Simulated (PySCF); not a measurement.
**AlH3F− (SMILES [H][Al-]([H])([H])[F]) at MP2/STO-3G**

What is the vertical ionisation energy of AlH3F− at MP2/STO-3G? 

Program for the calculation: PySCF 2.14.0.

13 further runs of the same task are left out: 1 that didn't finish, 12 set aside as unsound or not needed.

## 1. The molecule

AlH3F−: 5 atoms, total charge -1, spin state singlet. SMILES: `[H][Al-]([H])([H])[F]`. The shape comes from GFN2-xTB, which is rough for such elements, and wasn't checked as a minimum.

Bond lengths: Al1–F2 1.696 Å, Al1–H3 1.614 Å, Al1–H4 1.615 Å, Al1–H5 1.614 Å. Angles: F2–Al1–H3 108.1°, F2–Al1–H4 108.2°, F2–Al1–H5 108.2°, H3–Al1–H4 110.7°, H3–Al1–H5 110.8°, H4–Al1–H5 110.8°.

## 2. A single-point energy at MP2/STO-3G

mol.xyz

```xyz
5
AlFH3
Al    -0.000570     0.000210    -0.037540
F      0.011440    -0.019350     1.657940
H      1.529880     0.011490    -0.550320
H     -0.774560     1.332620    -0.519830
H     -0.766190    -1.324970    -0.550240
```

calc.py

```python
# [AlFH3]-
from pyscf import gto, scf, mp

mol = gto.Mole()
mol.atom = 'mol.xyz'
mol.max_memory = 1860
mol.basis = 'sto-3g'
mol.verbose = 4
mol.charge = -1
mol.build()

mf = scf.RHF(mol)
mf.conv_tol = 1e-10
mf.kernel()
if not mf.converged:
    mf = mf.newton().run(mf.mo_coeff, mf.mo_occ)

pt = mp.MP2(mf, frozen=6).run()
energy = pt.e_tot
print('E = %.10f Eh' % energy)
```

Started as:

```sh
$ OMP_NUM_THREADS=1 python calc.py
```

Output:

```text
PySCF version 2.14.0

[INPUT] num. atoms = 5
[INPUT] num. electrons = 26
[INPUT] charge = -1
[INPUT] spin (= nelec alpha-beta = 2S) = 0
[INPUT] symmetry False subgroup None
[INPUT] Mole.unit = angstrom
[INPUT] Symbol           X                Y                Z      unit          X                Y                Z       unit  Magmom
[INPUT]  1 Al    -0.000570000000   0.000210000000  -0.037540000000 AA   -0.001077143891   0.000396842486  -0.070940318716 Bohr   0.0
[INPUT]  2 F      0.011440000000  -0.019350000000   1.657940000000 AA    0.021618466865  -0.036566200510   3.133052530961 Bohr   0.0
[INPUT]  3 H      1.529880000000   0.011490000000  -0.550320000000 AA    2.891054203450   0.021712953171  -1.039954080871 Bohr   0.0
[INPUT]  4 H     -0.774560000000   1.332620000000  -0.519830000000 AA   -1.463706267043   2.518286828118  -0.982336331333 Bohr   0.0
[INPUT]  5 H     -0.766190000000  -1.324970000000  -0.550240000000 AA   -1.447889259381  -2.503830423265  -1.039802902781 Bohr   0.0

nuclear repulsion = 55.2259527091133
number of shells = 11
number of NR pGTOs = 51
number of NR cGTOs = 17
basis = sto-3g
ecp = {}

******** <class 'pyscf.scf.hf.RHF'> ********
method = RHF
initial guess = minao
damping factor = 0
level_shift factor = 0
DIIS = <class 'pyscf.scf.diis.CDIIS'>
diis_start_cycle = 1
diis_space = 8
diis_damp = 0
SCF conv_tol = 1e-10
SCF conv_tol_grad = None
SCF max_cycles = 50
direct_scf = True
direct_scf_tol = 1e-13
Set gradient conv threshold to 1e-05
Initial guess from minao.
init E= -338.090462237396
  HOMO = -0.313722835588222  LUMO = 0.294161589258334  gap/eV = 16.54138
cycle= 1 E= -338.614432877915  delta_E= -0.524  |g|= 0.294  |ddm|= 2.03
  HOMO = 0.0459612673459596  LUMO = 0.78708583536896  gap/eV = 20.16703
cycle= 2 E= -338.662905522231  delta_E= -0.0485  |g|= 0.0493  |ddm|= 0.606
  HOMO = -0.0343740039549558  LUMO = 0.810233548672673  gap/eV = 22.98294
cycle= 3 E= -338.664410465991  delta_E= -0.0015  |g|= 0.014  |ddm|= 0.0997
  HOMO = -0.0362308267065784  LUMO = 0.811000272403504  gap/eV = 23.05433
cycle= 4 E= -338.664553596603  delta_E= -0.000143  |g|= 0.00193  |ddm|= 0.0384
  HOMO = -0.03621455331472  LUMO = 0.811376740673254  gap/eV = 23.06413
cycle= 5 E= -338.664556065487  delta_E= -2.47e-06  |g|= 0.000369  |ddm|= 0.00488
  HOMO = -0.0362903640459281  LUMO = 0.81135766265854  gap/eV = 23.06568
cycle= 6 E= -338.664556159307  delta_E= -9.38e-08  |g|= 1.09e-05  |ddm|= 0.00105
  HOMO = -0.0362930305960169  LUMO = 0.811355315425235  gap/eV = 23.06569
cycle= 7 E= -338.664556159358  delta_E= -5.04e-11  |g|= 1.03e-06  |ddm|= 2.14e-05
  HOMO = -0.0362929841351217  LUMO = 0.81135540353127  gap/eV = 23.06569
Extra cycle  E= -338.664556159358  delta_E= -3.98e-13  |g|= 2.01e-07  |ddm|= 1.31e-06
converged SCF energy = -338.664556159358

******** <class 'pyscf.mp.mp2.RMP2'> ********
nocc = 7, nmo = 11
frozen orbitals 6
E(RMP2) = -338.710160908544  E_corr = -0.0456047491865276
E(SCS-RMP2) = -338.716768417289  E_corr = -0.0522122579305462
E_corr(same-spin) = -0.00290012433840791
E_corr(oppo-spin) = -0.0427046248481196
E = -338.7101609085 Eh
```

It took 0.56 s on 1 thread of Arm Neoverse V2, shared host; peak memory 0.12 GiB.

## 3. Doublet neutral AlH3F

run.py

```python
from pyscf import gto, scf, mp

system = gto.M(
    atom='''
Al    -0.001077     0.000397    -0.070940
F      0.021618    -0.036566     3.133053
H      2.891054     0.021713    -1.039954
H     -1.463706     2.518287    -0.982336
H     -1.447889    -2.503830    -1.039803
''',
    basis='sto-3g',
    verbose=3,
    unit='bohr',
    max_memory=1860,
    spin=1,
)

myscf = scf.UHF(system)
myscf.conv_tol = 1e-10
myscf.kernel()
if not myscf.converged:
    myscf = myscf.newton().run(myscf.mo_coeff, myscf.mo_occ)

pt = mp.MP2(myscf, frozen=6).run()
energy = pt.e_tot
print(f'total energy: {energy:.8f} hartree')
```

Started as:

```sh
$ OMP_NUM_THREADS=1 python run.py
```

Output:

```text
SCF not converged.
SCF energy = -338.647187605527 after 50 cycles  <S^2> = 0.82448906  2S+1 = 2.0731513
converged SCF energy = -338.683088314663  <S^2> = 0.75452628  2S+1 = 2.0045212
E(UMP2) = -338.725024662079  E_corr = -0.0419363474158677
E(SCS-UMP2) = -338.731618559111  E_corr = -0.0485302444482162
total energy: -338.72502466 hartree
```

It took 0.74 s on 1 thread of Arm Neoverse V2, shared host; peak memory 0.12 GiB.

## 4. Summary of results

Level: MP2/STO-3G, 6 core orbitals frozen.

```
                                                                         quantity          value
                                                     singlet AlH3F−: total energy  -338.71016 Eh
                              singlet AlH3F−: HOMO energy (Hartree–Fock orbitals)       -0.99 eV
                              singlet AlH3F−: LUMO energy (Hartree–Fock orbitals)       22.08 eV
            singlet AlH3F−: HOMO–LUMO gap (to an unbound level, set by the basis)       23.07 eV
                      singlet AlH3F−: correlation energy (6 core orbitals frozen)      -45.6 mEh
                                              doublet neutral AlH3F: total energy  -338.72502 Eh
                      doublet neutral AlH3F: dipole moment (Hartree–Fock density)         4.10 D
doublet neutral AlH3F: HOMO energy (Hartree–Fock orbitals) (highest over α and β)       -7.95 eV
 doublet neutral AlH3F: LUMO energy (Hartree–Fock orbitals) (lowest over α and β)        2.54 eV
               doublet neutral AlH3F: correlation energy (6 core orbitals frozen)      -41.9 mEh
                         doublet neutral AlH3F: ⟨S²⟩ of the reference determinant          0.755
                              vertical detachment energy (to the doublet neutral)      -0.404 eV
```

The species is unbound against losing an electron at this level, by 0.40 eV (−9.3 kcal/mol); missing correlation or diffuse functions can give that sign where the real anion is bound. In a minimal basis such a difference can be off by several eV, whatever the method. Mulliken charges (singlet AlH3F−) of the mean-field density run from -0.49 on F2 to +0.76 on Al1. Mulliken charges (doublet neutral AlH3F) of the mean-field density run from -0.31 on H5 to +0.76 on Al1; they depend strongly on the basis.
